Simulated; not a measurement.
HgS (P3₁21, No. 152) was calculated with PBE-D3(BJ) (PAW).

Numerical settings: plane-wave cutoff 500 eV, 12×12×4 k mesh (along the axes of the cell as run), gaussian smearing 0.02 eV, scalar-relativistic PAW data made under PBE.

Cell (relaxed at this level):

```
CELL_PARAMETERS angstrom
      2.08142    -3.60512     0.00000
      2.08142     3.60512     0.00000
      0.00000     0.00000     9.50662
ATOMIC_POSITIONS crystal
  Hg 0.71426 0.00000 0.33333
  Hg 0.00000 0.71426 0.66667
  Hg 0.28574 0.28574 0.00000
  S  0.49824 0.00000 0.83333
  S  0.00000 0.49824 0.16667
  S  0.50176 0.50176 0.50000
```

### Question
Give the computed band gap.

### Answer

band gap: 1.27 eV (on the SCF k mesh)

Spin–orbit coupling is not included.

Cost on a shared machine: around 2.1 core-minutes (rough).

The program is a code for electronic structure.
